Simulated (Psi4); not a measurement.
# CAM-B3LYP/cc-pwCVTZ (density fitting, sweep point 5) run of S2F2 (Thio-thionyl fluoride)

Aim: the vertical electron affinity of S2F2 (Thio-thionyl fluoride) at CAM-B3LYP/cc-pwCVTZ (density fitting, sweep point 5), from 2 runs. 

Program for the calculation: Psi4 1.11.

**1. Starting point**

The species is S2F2 (4 atoms), meant as a singlet with charge 0. As SMILES, `FS(F)=S`. Geometry: relaxed at GFN2-xTB.

Bond lengths: F1–S2 1.681 Å, S2–F3 1.682 Å, S2–S4 1.873 Å. Angles: F1–S2–F3 90.0°, F1–S2–S4 108.4°, F3–S2–S4 108.4°.

**2. A single-point energy at CAM-B3LYP/cc-pwCVTZ (density fitting, sweep point 5)**

f2s2.dat

```
memory 1600 MB

molecule mol {
  F      1.44868294     0.64560603     2.33776129
  S     -0.97266093    -0.13836575     0.43658343
  F      0.62933549    -2.69951156    -0.55098745
  S     -1.10537640     2.19225238    -2.22335727
  units au
  symmetry c1
}

set {
  puream               true
  scf_type             df
  dft_radial_points    99
  dft_spherical_points 590
}

energy_value, wavefunction = energy("cam-b3lyp/cc-pwCVTZ", return_wfn=True)
print_variables()
```

The run is started by

```console
$ psi4 -i f2s2.dat -o f2s2.out -n 1
```

f2s2.out:

```text
[...]
  Running in c1 symmetry.
[...]
  Nuclear repulsion =  233.814951940425146
[...]
  Multiplicity = 1
[...]
  Nalpha       = 25
  Nbeta        = 25
[...]
    Number of basis functions: 204
[...]
   @DF-RKS iter   1:  -996.01492454600611   -1.69720e-01   3.42060e-03 DIIS/ADIIS
[...]
   @DF-RKS iter   8:  -996.14143613308102   -5.95242e-07   7.05800e-07 DIIS
[...]
    Orbital Energies [Eh]
    ---------------------
    Doubly Occupied:
       1A    -89.144757     2A    -88.959808     3A    -24.784457
       4A    -24.784213     5A     -8.206396     6A     -8.044877
       7A     -6.170803     8A     -6.169726     9A     -6.161883
      10A     -6.008401    11A     -6.003541    12A     -6.000995
      13A     -1.324322    14A     -1.280846    15A     -0.953174
      16A     -0.753106    17A     -0.627576    18A     -0.597276
      19A     -0.573170    20A     -0.527838    21A     -0.521158
      22A     -0.498567    23A     -0.435770    24A     -0.378978
      25A     -0.354930
[...]
  @DF-RKS Final Energy:  -996.14143613308102
   => Energetics <=
    Nuclear Repulsion Energy =            233.8149519404251464
    One-Electron Energy =               -1843.4199518109646760
    Two-Electron Energy =                 668.3802461726535284
    DFT Exchange-Correlation Energy =     -54.9166824351949288
    Empirical Dispersion Energy =           0.0000000000000000
    VV10 Nonlocal Energy =                  0.0000000000000000
    Total Energy =                       -996.1414361330810152
[...]
 Multipole Moments:
 ------------------------------------------------------------------------------------
     Multipole            Electronic (a.u.)      Nuclear  (a.u.)        Total (a.u.)
 ------------------------------------------------------------------------------------
 L = 1.  Multiply by 2.5417464519 to convert [e a0] to [Debye]
 Dipole X            :          0.7372065           -1.3230281           -0.5858216
 Dipole Y            :         -1.1484317            1.3076640            0.1592323
 Dipole Z            :          1.1215315           -1.1375940           -0.0160625
 Magnitude           :                                                    0.6072889
[...]
```

It took 19 s on 1 thread of Intel Xeon Platinum 8488C (Sapphire Rapids), shared host; peak memory 1.1 GiB.

**3. The doublet anion at the same level**

calc.in

```
memory 1.6 GB

molecule system {
  -1 2
  F      1.44868294     0.64560603     2.33776129
  S     -0.97266093    -0.13836575     0.43658343
  F      0.62933549    -2.69951156    -0.55098745
  S     -1.10537640     2.19225238    -2.22335727
  units bohr
  symmetry c1
}

set basis cc-pwCVTZ
set reference uks
set puream true
set scf_type df
set dft_radial_points 99
set dft_spherical_points 590
set maxiter 150

e, wfn = energy("cam-b3lyp", return_wfn=True)
```

The run is started by

```console
$ psi4 -n 1 calc.in calc.out
```

calc.out:

```text
[...]
  Running in c1 symmetry.
[...]
  Nuclear repulsion =  233.814951940425146
[...]
  Multiplicity = 2
[...]
  Nalpha       = 26
  Nbeta        = 25
[...]
    Number of basis functions: 204
[...]
   @DF-UKS iter   1:  -996.01883415000623   -1.73629e-01   3.66453e-03 DIIS/ADIIS
[...]
   @DF-UKS iter   9:  -996.16130681850382   -2.31023e-07   6.90186e-07 DIIS
[...]
   @S^2 Observed:                7.558859701E-01
[...]
    Orbital Energies [Eh]
    ---------------------
    Alpha Occupied:
       1A    -88.830916     2A    -88.688650     3A    -24.526087
       4A    -24.525632     5A     -7.899490     6A     -7.775316
       7A     -5.863826     8A     -5.863012     9A     -5.856033
      10A     -5.739064    11A     -5.733092    12A     -5.732707
      13A     -1.077284    14A     -1.036516    15A     -0.692302
      16A     -0.501630    17A     -0.390319    18A     -0.350431
      19A     -0.328061    20A     -0.289113    21A     -0.280326
      22A     -0.257765    23A     -0.183092    24A     -0.145972
      25A     -0.109499    26A      0.020031
    Alpha Virtual:
[...]
  @DF-UKS Final Energy:  -996.16130681850382
   => Energetics <=
    Nuclear Repulsion Energy =            233.8149519404251464
    One-Electron Energy =               -1856.7024782945782135
    Two-Electron Energy =                 681.8846670391227462
    DFT Exchange-Correlation Energy =     -55.1584475034734467
    Empirical Dispersion Energy =           0.0000000000000000
    VV10 Nonlocal Energy =                  0.0000000000000000
    Total Energy =                       -996.1613068185038173
[...]
 Multipole Moments:
 ------------------------------------------------------------------------------------
     Multipole            Electronic (a.u.)      Nuclear  (a.u.)        Total (a.u.)
 ------------------------------------------------------------------------------------
 L = 1.  Multiply by 2.5417464519 to convert [e a0] to [Debye]
 Dipole X            :          1.2567386           -1.3230281           -0.0662895
 Dipole Y            :         -1.6070269            1.3076640           -0.2993629
 Dipole Z            :          1.5053111           -1.1375940            0.3677171
 Magnitude           :                                                    0.4787779
[...]
```

Run time: 31 s. Hardware: 1 thread of Intel Xeon Platinum 8488C (Sapphire Rapids), shared host; peak memory 1.1 GiB.

**4. Outcome**

At CAM-B3LYP/cc-pwCVTZ (density fitting, sweep point 5):

```
                                         quantity          value
                       singlet S2F2: total energy  -996.14144 Eh
                      singlet S2F2: dipole moment         1.54 D
                        singlet S2F2: HOMO energy       -9.66 eV
                        singlet S2F2: LUMO energy       -1.60 eV
                      singlet S2F2: HOMO–LUMO gap        8.05 eV
                      doublet anion: total energy  -996.16131 Eh
doublet anion: HOMO energy (highest over α and β)        0.55 eV
 doublet anion: LUMO energy (lowest over α and β)        6.22 eV
                              doublet anion: ⟨S²⟩          0.756
vertical electron affinity (to the doublet anion)       0.541 eV
```

At fixed nuclei the extra electron is bound by 0.54 eV (12.5 kcal/mol). The basis has no diffuse functions, so the error can be as large as this value. The HOMO (doublet anion) lies at positive energy, 0.55 eV; only total energies tell whether the electron is bound.
